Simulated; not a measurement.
Input (PBE0/def2-TZVP):

Input:
```yaml
crystal:
  periodic: [false, false, false]
  atoms:
    - {symbol: C, position_ang: [0.81479888, 1.92924708, -0.00777014]}
    - {symbol: C, position_ang: [0.71633025, 0.41681840, -0.00644526]}
    - {symbol: C, position_ang: [-0.68396967, -0.26204958, 0.00611309]}
    - {symbol: C, position_ang: [-0.64024257, -1.79586882, 0.00618996]}
    - {symbol: H, position_ang: [-1.63532024, -2.25614759, 0.01510746]}
    - {symbol: H, position_ang: [0.29747525, 2.33140678, 0.88496235]}
    - {symbol: H, position_ang: [0.28180331, 2.33087096, -0.89147906]}
    - {symbol: H, position_ang: [-0.09590746, -2.16573186, 0.88202235]}
    - {symbol: H, position_ang: [-0.11144236, -2.16626300, -0.87888645]}
    - {symbol: H, position_ang: [1.24186665, 0.00119532, -0.88684820]}
    - {symbol: H, position_ang: [1.25731985, 0.00172366, 0.86479926]}
    - {symbol: H, position_ang: [-1.24636938, 0.09676764, -0.86431870]}
    - {symbol: H, position_ang: [-1.23092689, 0.09729561, 0.88611510]}
basis:
  gaussian:
    orbitals: def2-TZVP
hamiltonian:
  xc: {name: PBE0}
total_charge: -1
```

Output:

```
WARN dft: RAYON_NUM_THREADS=4 ignored (pool sized by the plan → 4); use --threads N
Functional definition: PBE0
integrals: 0.08 GiB planned
1116 factors; their error is unknown
mean field: 0.80 GiB planned
mean field evaluation 1: about -4281.9831 eV, gradient 5.2e1 eV
mean field evaluation 2: about -4248.8989 eV, gradient 9.0e1 eV
mean field evaluation 4: about -4288.7309 eV, gradient 1.0e1 eV
mean field evaluation 8: about -4289.1082 eV, gradient 3.0e-1 eV
mean field evaluation 16: about -4289.0856 eV, gradient 2.0e-4 eV
mean field -4289.08556117 eV, -157.6209871263 hartree, gradient 3.9e-5 eV, S^2 0.000000; 0 other end points of the search recorded, 0 dependent functions left out
reference -4289.08559267 eV, -157.6209882839 hartree; 17, 17 occupied and 161, 161 virtual orbitals, 1116 factors
Total energy: -4289.08559267 eV, -157.6209882839 hartree
```
